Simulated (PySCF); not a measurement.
Compound: C₅H₈.
Atom-mapped SMILES: `[CH2:1]=[CH:2]/[CH:3]=[CH:4]/[CH3:5]` (hydrogens: H6, H7 on C1; H8 on C2; H9 on C3; H10 on C4; H11, H12, H13 on C5)

The same species was optimised twice, with GFN2-xTB and with PBE0-D3(BJ)/def2-SVP (PySCF), and the same property calculations (PySCF, gas phase) were run on both structures.

```
     coordinate  GFN2-xTB  PBE0-D3(BJ)/def2-SVP  change
      C1–H7 (Å)     1.078                 1.095  +0.017
      C1–H6 (Å)     1.077                 1.092  +0.015
     C4–H10 (Å)     1.083                 1.098  +0.015
      C3–H9 (Å)     1.083                 1.098  +0.015
      C2–H8 (Å)     1.083                 1.097  +0.014
     C5–H13 (Å)     1.090                 1.103  +0.013
     C5–H12 (Å)     1.090                 1.103  +0.013
     C5–H11 (Å)     1.087                 1.100  +0.013
      C1=C2 (Å)     1.329                 1.341  +0.012
      C3=C4 (Å)     1.332                 1.344  +0.012
      C2–C3 (Å)     1.445                 1.452  +0.007
      C4–C5 (Å)     1.489                 1.489   0.000
  C3–C4–H10 (°)     119.7                 118.0    -1.7
 H12–C5–H13 (°)     107.4                 106.2    -1.2
  C5–C4–H10 (°)     115.6                 116.6    +1.0
  C4–C5–H13 (°)     110.3                 111.2    +0.9
  C4–C5–H12 (°)     110.3                 111.2    +0.9
   C1–C2–H8 (°)     120.1                 119.2    -0.9
   H6–C1–H7 (°)     116.3                 117.1    +0.8
   C4–C3–H9 (°)     119.9                 119.1    -0.8
C1–C2–C3–C4 (°)       180                   180       0
```

Rotational constants: A = 28811, B = 2194, C = 2065 MHz (GFN2-xTB) against A = 28618, B = 2155, C = 2030 MHz (PBE0-D3(BJ)/def2-SVP). Point groups within 0.08 Å: Cs and Cs.

On the GFN2-xTB structure: HOMO (eV) -6.48 [PBE0/pcSseg-1]; LUMO (eV) -0.54 [PBE0/pcSseg-1]; dipole (D) 0.67 [PBE0/pcSseg-1]; GIAO shielding of C1 (ppm) 65.5 [PBE0/pcSseg-1]; GIAO shielding of C2 (ppm) 41.3 [PBE0/pcSseg-1]; GIAO shielding of C3 (ppm) 46.6 [PBE0/pcSseg-1]; GIAO shielding of C4 (ppm) 47.7 [PBE0/pcSseg-1]; GIAO shielding of C5 (ppm) 164.4 [PBE0/pcSseg-1].

What do these properties become on the PBE0-D3(BJ)/def2-SVP structure?

```
                                    property          level  on GFN2-xTB  on PBE0-D3(BJ)/def2-SVP  change
                                   HOMO (eV)  PBE0/pcSseg-1        -6.48                    -6.46   +0.02
                                   LUMO (eV)  PBE0/pcSseg-1        -0.54                    -0.64   -0.10
                                  dipole (D)  PBE0/pcSseg-1         0.67                     0.68   +0.01
energy, GFN2-xTB geometry as zero (kcal/mol)  PBE0/pcSseg-1          0.0                     -0.4    -0.4
                  GIAO shielding of C1 (ppm)  PBE0/pcSseg-1         65.5                     62.2    -3.3
                  GIAO shielding of C2 (ppm)  PBE0/pcSseg-1         41.3                     38.8    -2.5
                  GIAO shielding of C3 (ppm)  PBE0/pcSseg-1         46.6                     44.2    -2.4
                  GIAO shielding of C4 (ppm)  PBE0/pcSseg-1         47.7                     45.4    -2.3
                  GIAO shielding of C5 (ppm)  PBE0/pcSseg-1        164.4                    162.9    -1.5
```

The heavy atoms differ by 0.016 Å rms after alignment. Among all bonds C1–H7 changes most (+0.017 Å). Changes are differences of the printed values. Neither structure is proved a minimum here.

Shape of the structure used: `[CH2:1]=[CH:2]/[CH:3]=[CH:4]/[CH3:5]`: C1–C2–C3–C4 180°.

Wall times with 13 atoms in the input: PBE0/pcSseg-1 NMR shielding (2 runs), 10 to 13 s each; PBE0-D3(BJ)/def2-SVP geometry optimisation, 31 s. They ran on one thread (processor not recorded). Each time covers all that its run computed.
